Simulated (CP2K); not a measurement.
**PM6 run of BH2F (SMILES [H]B([H])F)**

What is the energy change on altering one bond length of BH2F at PM6? 

Program for the calculation: CP2K 2026.2.

2 further runs of the same task are left out: 2 set aside as unsound or not needed.

### 1 The structure to begin with

BH2F has 4 atoms, charge 0, and is taken as a singlet. SMILES: `[H]B([H])F`. Geometry: relaxed at GFN2-xTB.

Bond lengths: B1–F4 1.306 Å, B1–H2 1.171 Å, B1–H3 1.171 Å. Angles: H2–B1–F4 117.3°, H3–B1–F4 117.3°, H2–B1–H3 125.4°.

### 2 Energy and forces at PM6

File mol.inp:

```
&GLOBAL
  PROJECT_NAME mol
  RUN_TYPE ENERGY_FORCE
  PRINT_LEVEL MEDIUM
&END GLOBAL

&FORCE_EVAL
  METHOD QUICKSTEP
  &DFT
    &QS
      METHOD PM6
      EPS_DEFAULT 1.0E-10
      &SE
        &COULOMB
          CUTOFF [angstrom] 50
          RC_RANGE [angstrom] 0
        &END COULOMB
        &EXCHANGE
          CUTOFF [angstrom] 50
          RC_RANGE [angstrom] 0
        &END EXCHANGE
      &END SE
    &END QS
    &POISSON
      PERIODIC NONE
      POISSON_SOLVER ANALYTIC
    &END POISSON
    &SCF
      SCF_GUESS ATOMIC
      EPS_SCF 1.0E-06
      MAX_SCF 150
      ADDED_MOS 4
      &DIAGONALIZATION
        ALGORITHM STANDARD
      &END DIAGONALIZATION
      &MIXING
        METHOD DIRECT_P_MIXING
        ALPHA 0.4
      &END MIXING
    &END SCF
    &PRINT
      &MOMENTS
        PERIODIC F
        REFERENCE COM
        MAX_MOMENT 1
      &END MOMENTS
      &MO ON
        ENERGIES T
        OCCUPATION_NUMBERS T
        NDIGITS 6
        &EACH
          QS_SCF 0
        &END EACH
        ADD_LAST NUMERIC
      &END MO
      &HIRSHFELD OFF
      &END HIRSHFELD
    &END PRINT
  &END DFT
  &SUBSYS
    &CELL
      ABC 11.8 12.1 10
      PERIODIC NONE
    &END CELL
    &COORD
      B      0.029990     0.049200     0.000600
      H      1.198420    -0.033970     0.015630
      H     -0.578270     1.050180    -0.019450
      F     -0.650140    -1.065400     0.003230
    &END COORD
    &TOPOLOGY
      &CENTER_COORDINATES
      &END CENTER_COORDINATES
    &END TOPOLOGY
  &END SUBSYS
  &PRINT
    &FORCES ON
    &END FORCES
  &END PRINT
&END FORCE_EVAL
```

Command:

```
$ OMP_NUM_THREADS=1 cp2k.psmp mol.inp > mol.out
```

The log of the run:

```text
CP2K| version string:                                       CP2K version 2026.2
[...]
 GLOBAL| Method name                                                        CP2K
[...]
 GLOBAL| Run type                                                   ENERGY_FORCE
[...]
                             - Atoms:                                          4
[...]
                             - Spherical basis functions:                     10
[...]
 Number of electrons:                                                         12
[...]
     1 P_Mix/Diag. 0.40E+00    0.0     0.70141719       -18.2278678586 -1.82E+01
[...]
    15 DIIS/Diag.  0.30E-06    0.0     0.00000040       -20.3721325333 -5.35E-12
  *** SCF run converged in    15 steps ***
  Core-core repulsion energy [eV]:                            306.15289734718050
  Core Hamiltonian energy [eV]:                              -913.52988002502502
  Two-electron integral energy [eV]:                          106.04612867272611
  Electronic energy [eV]:                                    -860.50681568866196
  Total energy [eV]:                                         -554.35391834148140
  Atomic reference energy [eV]:                               551.41055310338345
  Heat of formation [kcal/mol]:                               -67.87562023767987
[...]
 SE_DIPOLE| Moment [Debye]         -0.60660146      -0.99426744       0.00023887
 SE_DIPOLE| Derivative [a.u.]       0.00000000       0.00000000       0.00000000
 ENERGY| Total FORCE_EVAL ( QS ) energy [hartree]            -20.372132533345045
 FORCES| Atomic forces [hartree/bohr]
 FORCES|   Atom     x               y               z               |f|
 FORCES|      1  1.01136369E-02  1.65486901E-02 -2.42284341E-04   1.93959660E-02
 FORCES|      2  8.43049632E-03 -2.01255899E-03  2.03563201E-04   8.66978085E-03
 FORCES|      3 -5.65342957E-03  6.58020841E-03 -7.45086894E-05   8.67559566E-03
 FORCES|      4 -1.28907036E-02 -2.11163396E-02  1.13229829E-04   2.47403084E-02
 FORCES| Sum     1.66533454E-16 -5.55111512E-17 -4.33680869E-19
 FORCES| Total atomic force                                       1.75542209E-16
[...]
```

Wall time 0.42 s (1 thread of Arm Neoverse N1, shared host); peak memory 0.13 GiB.

### 3 The distorted shape

File qs.inp:

```
&GLOBAL
 PROJECT_NAME qs
 RUN_TYPE ENERGY_FORCE
 PRINT_LEVEL MEDIUM
&END GLOBAL

&FORCE_EVAL
 METHOD Quickstep
 &DFT
  CHARGE 0
  MULTIPLICITY 1
  &QS
   METHOD PM6
   EPS_DEFAULT 1.0E-10
   &SE
    &COULOMB
     CUTOFF [angstrom] 50
     RC_RANGE [angstrom] 0
    &END COULOMB
    &EXCHANGE
     CUTOFF [angstrom] 50
     RC_RANGE [angstrom] 0
    &END EXCHANGE
   &END SE
  &END QS
  ! no periodic images
  &POISSON
   PERIODIC NONE
   POISSON_SOLVER ANALYTIC
  &END POISSON
  ! self-consistent field
  &SCF
   SCF_GUESS ATOMIC
   EPS_SCF 1.0E-06
   MAX_SCF 150
   ADDED_MOS 4
   &DIAGONALIZATION
    ALGORITHM STANDARD
   &END DIAGONALIZATION
   &MIXING
    METHOD DIRECT_P_MIXING
    ALPHA 0.4
   &END MIXING
  &END SCF
  &PRINT
   &MOMENTS
    PERIODIC F
    REFERENCE COM
    MAX_MOMENT 1
   &END MOMENTS
   &MO ON
    ENERGIES T
    OCCUPATION_NUMBERS T
    NDIGITS 6
    &EACH
     QS_SCF 0
    &END EACH
    ADD_LAST NUMERIC
   &END MO
   &HIRSHFELD OFF
   &END HIRSHFELD
  &END PRINT
 &END DFT
 ! structure
 &SUBSYS
  ! vacuum box
  &CELL
   ABC [angstrom] 12.3 12.8 10
   PERIODIC NONE
  &END CELL
  &COORD
   B      0.438089     0.717995    -0.000978
   H      1.606519     0.634825     0.014052
   H     -0.170171     1.718975    -0.021028
   F     -0.650140    -1.065400     0.003230
  &END COORD
  &TOPOLOGY
   &CENTER_COORDINATES
   &END CENTER_COORDINATES
  &END TOPOLOGY
 &END SUBSYS
 &PRINT
  &FORCES ON
  &END FORCES
 &END PRINT
&END FORCE_EVAL
```

Command:

```
$ OMP_NUM_THREADS=1 cp2k.psmp -i qs.inp > qs.out 2>&1
```

The log of the run:

```text
CP2K| version string:                                       CP2K version 2026.2
[...]
 GLOBAL| Method name                                                        CP2K
[...]
 GLOBAL| Run type                                                   ENERGY_FORCE
[...]
                             - Atoms:                                          4
[...]
                             - Spherical basis functions:                     10
[...]
 Number of electrons:                                                         12
[...]
     1 P_Mix/Diag. 0.40E+00    0.0     0.74835928       -18.4512877641 -1.85E+01
[...]
    16 DIIS/Diag.  0.23E-06    0.0     0.00000058       -20.2296100274 -1.01E-11
  *** SCF run converged in    16 steps ***
  Core-core repulsion energy [eV]:                            245.76261621419161
  Core Hamiltonian energy [eV]:                              -931.36375178744822
  Two-electron integral energy [eV]:                          270.25090370105016
  Electronic energy [eV]:                                    -796.23829993692311
  Total energy [eV]:                                         -550.47568372273156
  Atomic reference energy [eV]:                               551.41055310338345
  Heat of formation [kcal/mol]:                                21.55860177718312
[...]
 SE_DIPOLE| Moment [Debye]         -2.84449087      -4.66172492       0.00842830
 SE_DIPOLE| Derivative [a.u.]       0.00000000       0.00000000       0.00000000
 ENERGY| Total FORCE_EVAL ( QS ) energy [hartree]            -20.229610027352766
 FORCES| Atomic forces [hartree/bohr]
 FORCES|   Atom     x               y               z               |f|
 FORCES|      1 -3.59941994E-02 -5.90104218E-02 -4.05765537E-05   6.91217326E-02
 FORCES|      2 -2.62975421E-03 -1.75349817E-02  2.29483608E-04   1.77325647E-02
 FORCES|      3 -1.43992119E-02 -1.03517675E-02 -2.92065728E-06   1.77340464E-02
 FORCES|      4  5.30231655E-02  8.68971710E-02 -1.85986397E-04   1.01796901E-01
 FORCES| Sum    -2.77555756E-16 -1.11022302E-16 -4.33680869E-19
 FORCES| Total atomic force                                       2.98937013E-16
[...]
```

Wall time 0.42 s (1 thread of Arm Neoverse N1, shared host); peak memory 0.13 GiB.

### 4 What came out

At PM6:

```
                                                         quantity           value
                                        first shape: total energy    -20.37213 Eh
                                       first shape: dipole moment          1.16 D
                                         first shape: HOMO energy       -11.46 eV
                                         first shape: LUMO energy         0.32 eV
                                       first shape: HOMO–LUMO gap        11.77 eV
           first shape: heat of formation at this unrelaxed shape  -67.9 kcal/mol
                            first shape: largest force on an atom      1.272 eV/Å
                                    distorted shape: total energy    -20.22961 Eh
                                   distorted shape: dipole moment          5.46 D
                                     distorted shape: HOMO energy       -11.12 eV
                                     distorted shape: LUMO energy        -0.70 eV
                                   distorted shape: HOMO–LUMO gap        10.41 eV
       distorted shape: heat of formation at this unrelaxed shape   21.6 kcal/mol
                        distorted shape: largest force on an atom      5.235 eV/Å
energy change with the B1–F4 bond stretched from 1.306 to 2.089 Å        3.878 eV
```

**Reading.** With the B1–F4 bond stretched from 1.306 to 2.089 Å the energy rises by 3.88 eV (89 kcal/mol). The first shape isn't relaxed at this level, so the change isn't measured from a minimum. The largest force (first shape) is 1.27 eV/Å: the shape isn't a stationary point for this species at this level.
